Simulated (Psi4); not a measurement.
**NH3S (Thiohydroxylamine): MP2/aug-pcseg-0 (density fitting, density fitting for correlation, sweep point 1)**

What is the vertical electron affinity of NH3S (Thiohydroxylamine) at MP2/aug-pcseg-0 (density fitting, density fitting for correlation, sweep point 1)? 

The results are computed with Psi4 1.11.

### Step 1. The system as given

The species is NH3S (5 atoms), meant as a singlet with charge 0. As SMILES, `NS`. Geometry: relaxed at GFN2-xTB. This is one conformer, not always the lowest.

Bond lengths: N1–S2 1.719 Å, N1–H3 1.015 Å, N1–H4 1.015 Å, S2–H5 1.338 Å. Angles: N1–S2–H5 95.5°, S2–N1–H3 109.8°, S2–N1–H4 109.7°, H3–N1–H4 108.9°.

### Step 2. The energy at MP2/aug-pcseg-0 (density fitting, density fitting for correlation, sweep point 1)

File calc.inp:

```
memory 1600 mb

molecule m {
  0 1
  N     -0.162760    -0.507400    -0.231700
  S      0.168270     0.954370     0.610330
  H      0.015040    -1.300690     0.375430
  H     -1.135990    -0.524720    -0.519210
  H      1.115440     1.378440    -0.234860
  units angstrom
  symmetry c1
}

set puream true
set scf_type df
set num_frozen_docc 6

e, wfn = energy("mp2/aug-pcseg-0", return_wfn=True)
```

Launch:

```sh
psi4 -n 1 calc.inp calc.out
```

calc.out:

```text
Psi4 1.11 release

   => Loading Basis Set <=

    Name: AUG-PCSEG-0
    Role: ORBITAL
    Keyword: BASIS

         ---------------------------------------------------------
                                   SCF
                              RHF Reference
                        1 Threads,   1525 MiB Core
         ---------------------------------------------------------

  ==> Geometry <==

    Molecular point group: c1
    Full point group: C1

    Geometry (in Angstrom), charge = 0, multiplicity = 1:

       Center              X                  Y                   Z               Mass
    ------------   -----------------  -----------------  -----------------  -----------------
         N           -0.225930084346    -0.975934790023    -0.555941764227    14.003074004430
         S            0.105099915654     0.485835209977     0.286088235773    31.972071174400
         H           -0.048130084346    -1.769224790023     0.051188235773     1.007825032230
         H           -1.199160084346    -0.993254790023    -0.843451764227     1.007825032230
         H            1.052269915654     0.909905209977    -0.559101764227     1.007825032230

  Running in c1 symmetry.

  Rotational constants: A =      4.89234  B =      0.47606  C =      0.46687 [cm^-1]
  Rotational constants: A = 146668.63899  B =  14271.97721  C =  13996.46912 [MHz]
  Nuclear repulsion =   57.857555781224306

  Charge       = 0
  Multiplicity = 1
  Electrons    = 26
  Nalpha       = 13
  Nbeta        = 13

  ==> Algorithm <==

  SCF Algorithm Type is DF.
  DIIS enabled.
  MOM disabled.
  Fractional occupation disabled.
  Guess Type is SAD.
  Energy threshold   = 1.00e-08
  Density threshold  = 1.00e-08
  Integral threshold = 1.00e-12

  ==> Primary Basis <==

  Basis Set: AUG-PCSEG-0
    Blend: AUG-PCSEG-0
    Number of shells: 25
    Number of basis functions: 39
    Number of Cartesian functions: 39
    Spherical Harmonics?: true
    Max angular momentum: 1

   => Loading Basis Set <=

    Name: (AUG-PCSEG-0 AUX)
    Role: JKFIT
    Keyword: DF_BASIS_SCF

  ==> Integral Setup <==

  DFHelper Memory: AOs need 0.004 GiB; user supplied 1.118 GiB.
  SCF_SUBTYPE=INCORE selected. In-core MEM_DF algorithm will be used.
  Using in-core AOs.

  ==> MemDFJK: Density-Fitted J/K Matrices <==

    J tasked:                   Yes
    K tasked:                   Yes
    wK tasked:                   No
    Memory [MiB]:              1144
    Algorithm:                 Core
    Schwarz Cutoff:           1E-12
    Mask sparsity (%):       0.1315
    Fitting Condition:        1E-10

   => Auxiliary Basis Set <=

  Basis Set: (AUG-PCSEG-0 AUX)
    Blend: DEF2-UNIVERSAL-JKFIT
    Number of shells: 81
    Number of basis functions: 259
    Number of Cartesian functions: 308
    Spherical Harmonics?: true
    Max angular momentum: 4

  Minimum eigenvalue in the overlap matrix is 2.7011368294E-03.
  Reciprocal condition number of the overlap matrix is 3.7860145446E-04.
    Using symmetric orthogonalization.

  ==> Pre-Iterations <==

  SCF Guess: Superposition of Atomic Densities via on-the-fly atomic UHF (no occupation information).

   -------------------------
    Irrep   Nso     Nmo
   -------------------------
     A         39      39
   -------------------------
    Total      39      39
   -------------------------

  ==> Iterations <==

                           Total Energy        Delta E     RMS |[F,P]|

   @DF-RHF iter SAD:  -452.72391379719517   -4.52724e+02   0.00000e+00
   @DF-RHF iter   1:  -452.94908464561894   -2.25171e-01   8.99845e-03 ADIIS/DIIS
   @DF-RHF iter   2:  -453.00077943606067   -5.16948e-02   4.45791e-03 ADIIS/DIIS
   @DF-RHF iter   3:  -453.01347878272247   -1.26993e-02   7.93421e-04 ADIIS/DIIS
   @DF-RHF iter   4:  -453.01410665941864   -6.27877e-04   1.45032e-04 ADIIS/DIIS
   @DF-RHF iter   5:  -453.01413031956724   -2.36601e-05   3.48068e-05 DIIS
   @DF-RHF iter   6:  -453.01413301383110   -2.69426e-06   1.03189e-05 DIIS
   @DF-RHF iter   7:  -453.01413339206368   -3.78233e-07   2.36376e-06 DIIS
   @DF-RHF iter   8:  -453.01413341228056   -2.02169e-08   3.70713e-07 DIIS
   @DF-RHF iter   9:  -453.01413341274485   -4.64297e-10   6.94531e-08 DIIS
   @DF-RHF iter  10:  -453.01413341275685   -1.19940e-11   1.22264e-08 DIIS
   @DF-RHF iter  11:  -453.01413341275634    5.11591e-13   2.44267e-09 DIIS
  Energy and wave function converged.

  ==> Post-Iterations <==

    Orbital Energies [Eh]
    ---------------------

    Doubly Occupied:

       1A    -91.932846     2A    -15.597162     3A     -8.877927
       4A     -6.693417     5A     -6.690716     6A     -6.688248
       7A     -1.210494     8A     -0.932775     9A     -0.686850
      10A     -0.594725    11A     -0.558615    12A     -0.410357
      13A     -0.387845

    Virtual:

      14A      0.040900    15A      0.057834    16A      0.072083
      17A      0.111020    18A      0.139825    19A      0.165288
      20A      0.187669    21A      0.209305    22A      0.239012
      23A      0.245068    24A      0.278362    25A      0.301090
      26A      0.315044    27A      0.345414    28A      0.412092
      29A      0.833851    30A      0.997171    31A      1.127296
      32A      1.166550    33A      1.203595    34A      1.228044
      35A      1.243838    36A      1.371472    37A      1.598046
      38A      1.611221    39A      1.787333

    Final Occupation by Irrep:
              A
    DOCC [    13 ]
    NA   [    13 ]
    NB   [    13 ]

  @DF-RHF Final Energy:  -453.01413341275634

   => Energetics <=

    Nuclear Repulsion Energy =             57.8575557812243062
    One-Electron Energy =                -739.2194246916171778
    Two-Electron Energy =                 228.3477354976365916
    Total Energy =                       -453.0141334127563368

Computation Completed

Properties will be evaluated at   0.000000,   0.000000,   0.000000 [a0]

Properties computed using the SCF density matrix

 Multipole Moments:

 ------------------------------------------------------------------------------------
     Multipole            Electronic (a.u.)      Nuclear  (a.u.)        Total (a.u.)
 ------------------------------------------------------------------------------------

 L = 1.  Multiply by 2.5417464519 to convert [e a0] to [Debye]
 Dipole X            :          0.0106993           -0.1793958           -0.1686965
 Dipole Y            :          1.4643149           -1.7210766           -0.2567618
 Dipole Z            :          1.2540253           -1.2576994           -0.0036741
 Magnitude           :                                                    0.3072436

 ------------------------------------------------------------------------------------

	total time  =          0 seconds =       0.00 minutes

  //>>>>>>>>>>>>>>>>>>>>>>>>>>>>>>>>>>>//
  //               DFMP2               //
  //<<<<<<<<<<<<<<<<<<<<<<<<<<<<<<<<<<<//

   => Loading Basis Set <=

    Name: (AUG-PCSEG-0 AUX)
    Role: RIFIT
    Keyword: DF_BASIS_MP2

	 --------------------------------------------------------
	                          DF-MP2
	      2nd-Order Density-Fitted Moller-Plesset Theory
	              RMP2 Wavefunction,   1 Threads

	 --------------------------------------------------------

   => Auxiliary Basis Set <=

  Basis Set: (AUG-PCSEG-0 AUX)
    Blend: DEF2-SV_P_-RI
    Number of shells: 54
    Number of basis functions: 152
    Number of Cartesian functions: 173
    Spherical Harmonics?: true
    Max angular momentum: 3

	 --------------------------------------------------------
	                 NBF =    39, NAUX =   152
	 --------------------------------------------------------
	   CLASS    FOCC     OCC    AOCC    AVIR     VIR    FVIR
	   PAIRS       6      13       7      26      26       0
	 --------------------------------------------------------

	-----------------------------------------------------------
	 ==================> DF-MP2 Energies <====================
	-----------------------------------------------------------
	 Reference Energy          =    -453.0141334127563368 [Eh]
	 Singles Energy            =      -0.0000000000000000 [Eh]
	 Same-Spin Energy          =      -0.0373200811475972 [Eh]
	 Opposite-Spin Energy      =      -0.1377096179484999 [Eh]
	 Correlation Energy        =      -0.1750296990960972 [Eh]
	 Total Energy              =    -453.1891631118524515 [Eh]
	-----------------------------------------------------------
	 ================> DF-SCS-MP2 Energies <==================
	-----------------------------------------------------------
	 SCS Same-Spin Scale       =       0.3333333333333333 [-]
	 SCS Opposite-Spin Scale   =       1.2000000000000000 [-]
	 SCS Same-Spin Energy      =      -0.0124400270491991 [Eh]
	 SCS Opposite-Spin Energy  =      -0.1652515415381999 [Eh]
	 SCS Correlation Energy    =      -0.1776915685873990 [Eh]
	 SCS Total Energy          =    -453.1918249813437569 [Eh]
	-----------------------------------------------------------

	total time  =          0 seconds =       0.00 minutes

    Psi4 run time: 0:00:00.38
```

It took 0.92 s on 1 thread of AMD EPYC 9R45 (Zen 5), shared host; peak memory 0.19 GiB.

### Step 3. The doublet anion

File job.inp:

```
memory 1600 mb

molecule m {
  -1 2
  N     -0.162760    -0.507400    -0.231700
  S      0.168270     0.954370     0.610330
  H      0.015040    -1.300690     0.375430
  H     -1.135990    -0.524720    -0.519210
  H      1.115440     1.378440    -0.234860
  symmetry c1
}

set basis aug-pcseg-0
set reference uhf
set puream true
set scf_type df
set num_frozen_docc 6
set maxiter 150

e_tot, wfn = energy('mp2', return_wfn=True)
```

Launch:

```sh
psi4 -n 1 job.inp job.out
```

job.out:

```text
Psi4 1.11 release

   => Loading Basis Set <=

    Name: AUG-PCSEG-0
    Role: ORBITAL
    Keyword: BASIS

         ---------------------------------------------------------
                                   SCF
                              UHF Reference
                        1 Threads,   1525 MiB Core
         ---------------------------------------------------------

  ==> Geometry <==

    Molecular point group: c1
    Full point group: C1

    Geometry (in Angstrom), charge = -1, multiplicity = 2:

       Center              X                  Y                   Z               Mass
    ------------   -----------------  -----------------  -----------------  -----------------
         N           -0.225930084346    -0.975934790023    -0.555941764227    14.003074004430
         S            0.105099915654     0.485835209977     0.286088235773    31.972071174400
         H           -0.048130084346    -1.769224790023     0.051188235773     1.007825032230
         H           -1.199160084346    -0.993254790023    -0.843451764227     1.007825032230
         H            1.052269915654     0.909905209977    -0.559101764227     1.007825032230

  Running in c1 symmetry.

  Rotational constants: A =      4.89234  B =      0.47606  C =      0.46687 [cm^-1]
  Rotational constants: A = 146668.63899  B =  14271.97721  C =  13996.46912 [MHz]
  Nuclear repulsion =   57.857555781224306

  Charge       = -1
  Multiplicity = 2
  Electrons    = 27
  Nalpha       = 14
  Nbeta        = 13

  ==> Algorithm <==

  SCF Algorithm Type is DF.
  DIIS enabled.
  MOM disabled.
  Fractional occupation disabled.
  Guess Type is SAD.
  Energy threshold   = 1.00e-08
  Density threshold  = 1.00e-08
  Integral threshold = 1.00e-12

  ==> Primary Basis <==

  Basis Set: AUG-PCSEG-0
    Blend: AUG-PCSEG-0
    Number of shells: 25
    Number of basis functions: 39
    Number of Cartesian functions: 39
    Spherical Harmonics?: true
    Max angular momentum: 1

   => Loading Basis Set <=

    Name: (AUG-PCSEG-0 AUX)
    Role: JKFIT
    Keyword: DF_BASIS_SCF

  ==> Integral Setup <==

  DFHelper Memory: AOs need 0.004 GiB; user supplied 1.118 GiB.
  SCF_SUBTYPE=INCORE selected. In-core MEM_DF algorithm will be used.
  Using in-core AOs.

  ==> MemDFJK: Density-Fitted J/K Matrices <==

    J tasked:                   Yes
    K tasked:                   Yes
    wK tasked:                   No
    Memory [MiB]:              1144
    Algorithm:                 Core
    Schwarz Cutoff:           1E-12
    Mask sparsity (%):       0.1315
    Fitting Condition:        1E-10

   => Auxiliary Basis Set <=

  Basis Set: (AUG-PCSEG-0 AUX)
    Blend: DEF2-UNIVERSAL-JKFIT
    Number of shells: 81
    Number of basis functions: 259
    Number of Cartesian functions: 308
    Spherical Harmonics?: true
    Max angular momentum: 4

  Minimum eigenvalue in the overlap matrix is 2.7011368294E-03.
  Reciprocal condition number of the overlap matrix is 3.7860145446E-04.
    Using symmetric orthogonalization.

  ==> Pre-Iterations <==

  SCF Guess: Superposition of Atomic Densities via on-the-fly atomic UHF (no occupation information).

   -------------------------
    Irrep   Nso     Nmo
   -------------------------
     A         39      39
   -------------------------
    Total      39      39
   -------------------------

  ==> Iterations <==

                           Total Energy        Delta E     RMS |[F,P]|

   @DF-UHF iter SAD:  -452.72391379719517   -4.52724e+02   0.00000e+00
   @DF-UHF iter   1:  -452.77765278082546   -5.37390e-02   1.33037e-02 ADIIS/DIIS
   @DF-UHF iter   2:  -452.88379128090747   -1.06139e-01   1.00118e-02 ADIIS/DIIS
   @DF-UHF iter   3:  -452.95644520389834   -7.26539e-02   1.34316e-03 ADIIS/DIIS
   @DF-UHF iter   4:  -452.96602315219388   -9.57795e-03   8.91911e-04 ADIIS/DIIS
   @DF-UHF iter   5:  -452.97132996618222   -5.30681e-03   5.40925e-04 ADIIS/DIIS
   @DF-UHF iter   6:  -452.97461718017394   -3.28721e-03   1.62254e-04 ADIIS/DIIS
   @DF-UHF iter   7:  -452.97486210228328   -2.44922e-04   9.48129e-05 DIIS
   @DF-UHF iter   8:  -452.97499357721745   -1.31475e-04   5.01387e-05 DIIS
   @DF-UHF iter   9:  -452.97502805883994   -3.44816e-05   2.55157e-05 DIIS
   @DF-UHF iter  10:  -452.97505529911291   -2.72403e-05   1.22366e-05 DIIS
   @DF-UHF iter  11:  -452.97506086543183   -5.56632e-06   6.51938e-06 DIIS
   @DF-UHF iter  12:  -452.97506123242346   -3.66992e-07   1.60074e-06 DIIS
   @DF-UHF iter  13:  -452.97506126567754   -3.32541e-08   5.48136e-07 DIIS
   @DF-UHF iter  14:  -452.97506126776489   -2.08735e-09   2.66093e-07 DIIS
   @DF-UHF iter  15:  -452.97506126817365   -4.08761e-10   1.40284e-07 DIIS
   @DF-UHF iter  16:  -452.97506126830001   -1.26363e-10   5.65725e-08 DIIS
   @DF-UHF iter  17:  -452.97506126832081   -2.08047e-11   2.20459e-08 DIIS
   @DF-UHF iter  18:  -452.97506126832400   -3.18323e-12   7.77794e-09 DIIS
  Energy and wave function converged.

  ==> Post-Iterations <==

   @Spin Contamination Metric:   5.197114853E-04
   @S^2 Expected:                7.500000000E-01
   @S^2 Observed:                7.505197115E-01
   @S   Expected:                5.000000000E-01
   @S   Observed:                5.000000000E-01

    Orbital Energies [Eh]
    ---------------------

    Alpha Occupied:

       1A    -91.786898     2A    -15.435627     3A     -8.731857
       4A     -6.547812     5A     -6.544798     6A     -6.542244
       7A     -1.053663     8A     -0.784857     9A     -0.523884
      10A     -0.443577    11A     -0.408963    12A     -0.256473
      13A     -0.241999    14A      0.036876

    Alpha Virtual:

      15A      0.150333    16A      0.171871    17A      0.219217
      18A      0.256399    19A      0.280657    20A      0.309088
      21A      0.334859    22A      0.373096    23A      0.381106
      24A      0.415067    25A      0.444509    26A      0.456899
      27A      0.503775    28A      0.566086    29A      0.971992
      30A      1.134041    31A      1.290876    32A      1.308798
      33A      1.345742    34A      1.375786    35A      1.402856
      36A      1.530527    37A      1.756483    38A      1.769417
      39A      1.945876

    Beta Occupied:

       1A    -91.786670     2A    -15.433478     3A     -8.731606
       4A     -6.546758     5A     -6.544691     6A     -6.542315
       7A     -1.049738     8A     -0.781279     9A     -0.523157
      10A     -0.441622    11A     -0.407381    12A     -0.255677
      13A     -0.241436

    Beta Virtual:

      14A      0.153925    15A      0.190270    16A      0.208055
      17A      0.225785    18A      0.272743    19A      0.286852
      20A      0.314043    21A      0.347084    22A      0.379235
      23A      0.399875    24A      0.424467    25A      0.452638
      26A      0.464696    27A      0.514191    28A      0.576244
      29A      0.974318    30A      1.135606    31A      1.293087
      32A      1.311719    33A      1.346325    34A      1.377167
      35A      1.406539    36A      1.533677    37A      1.758868
      38A      1.770936    39A      1.946523

    Final Occupation by Irrep:
              A
    DOCC [    13 ]
    SOCC [     1 ]
    NA   [    14 ]
    NB   [    13 ]

  @DF-UHF Final Energy:  -452.97506126832400

   => Energetics <=

    Nuclear Repulsion Energy =             57.8575557812243062
    One-Electron Energy =                -743.1136503736211125
    Two-Electron Energy =                 232.2810333240728653
    Total Energy =                       -452.9750612683239979

  UHF NO Occupations:
  HONO-2 :   12  A 1.9999216
  HONO-1 :   13  A 1.9999018
  HONO-0 :   14  A 1.0000000
  LUNO+0 :   15  A 0.0000982
  LUNO+1 :   16  A 0.0000784
  LUNO+2 :   17  A 0.0000467
  LUNO+3 :   18  A 0.0000177

Computation Completed

Properties will be evaluated at   0.000000,   0.000000,   0.000000 [a0]

Properties computed using the SCF density matrix

 Multipole Moments:

 ------------------------------------------------------------------------------------
     Multipole            Electronic (a.u.)      Nuclear  (a.u.)        Total (a.u.)
 ------------------------------------------------------------------------------------

 L = 1.  Multiply by 2.5417464519 to convert [e a0] to [Debye]
 Dipole X            :          1.5946165           -0.1793958            1.4152207
 Dipole Y            :          4.6281053           -1.7210766            2.9070287
 Dipole Z            :          1.9585658           -1.2576994            0.7008664
 Magnitude           :                                                    3.3083045

 ------------------------------------------------------------------------------------

	total time  =          0 seconds =       0.00 minutes

  //>>>>>>>>>>>>>>>>>>>>>>>>>>>>>>>>>>>//
  //               DFMP2               //
  //<<<<<<<<<<<<<<<<<<<<<<<<<<<<<<<<<<<//

   => Loading Basis Set <=

    Name: (AUG-PCSEG-0 AUX)
    Role: RIFIT
    Keyword: DF_BASIS_MP2

	 --------------------------------------------------------
	                          DF-MP2
	      2nd-Order Density-Fitted Moller-Plesset Theory
	              UMP2 Wavefunction,   1 Threads

	 --------------------------------------------------------

	 --------------------------------------------------------
	                 NBF =    39, NAUX =   152
	 --------------------------------------------------------
	   CLASS    FOCC     OCC    AOCC    AVIR     VIR    FVIR
	   ALPHA       6      14       8      25      25       0
	    BETA       6      13       7      26      26       0
	 --------------------------------------------------------

	-----------------------------------------------------------
	 ==================> DF-MP2 Energies <====================
	-----------------------------------------------------------
	 Reference Energy          =    -452.9750612683239979 [Eh]
	 Singles Energy            =      -0.0000000000000000 [Eh]
	 Same-Spin Energy          =      -0.0405500057174557 [Eh]
	 Opposite-Spin Energy      =      -0.1405983135220907 [Eh]
	 Correlation Energy        =      -0.1811483192395465 [Eh]
	 Total Energy              =    -453.1562095875635237 [Eh]
	-----------------------------------------------------------
	 ================> DF-SCS-MP2 Energies <==================
	-----------------------------------------------------------
	 SCS Same-Spin Scale       =       0.3333333333333333 [-]
	 SCS Opposite-Spin Scale   =       1.2000000000000000 [-]
	 SCS Same-Spin Energy      =      -0.0135166685724852 [Eh]
	 SCS Opposite-Spin Energy  =      -0.1687179762265089 [Eh]
	 SCS Correlation Energy    =      -0.1822346447989941 [Eh]
	 SCS Total Energy          =    -453.1572959131229936 [Eh]
	-----------------------------------------------------------

	total time  =          0 seconds =       0.00 minutes

    Psi4 run time: 0:00:00.43
```

Run time: 0.98 s. Hardware: 1 thread of AMD EPYC 9R45 (Zen 5), shared host; peak memory 0.2 GiB.

### Step 4. What came out

Level: MP2/aug-pcseg-0 (density fitting, density fitting for correlation, sweep point 1), 6 core orbitals frozen.

| quantity | value |
| --- | --- |
| singlet NH3S: total energy | -453.18916 Eh |
| singlet NH3S: HOMO energy (Hartree–Fock orbitals) | -10.55 eV |
| singlet NH3S: LUMO energy (Hartree–Fock orbitals) | 1.11 eV |
| singlet NH3S: HOMO–LUMO gap (Hartree–Fock orbitals) | 11.67 eV |
| singlet NH3S: correlation energy (6 core orbitals frozen) | -175.0 mEh |
| doublet anion: total energy | -453.15621 Eh |
| doublet anion: HOMO energy (Hartree–Fock orbitals) (highest over α and β) | 1.00 eV |
| doublet anion: LUMO energy (Hartree–Fock orbitals) (lowest over α and β) | 4.09 eV |
| doublet anion: correlation energy (6 core orbitals frozen) | -181.1 mEh |
| doublet anion: ⟨S²⟩ of the reference determinant | 0.751 |
| vertical electron affinity (to the doublet anion) | -0.897 eV |

The anion lies 0.90 eV (86.5 kJ/mol) above the neutral: the electron isn't bound at this level, and such a value depends on the basis. The HOMO (doublet anion) lies at positive energy, 1.00 eV: the electron is unbound at this level or held by a compact basis; values depend on the basis.
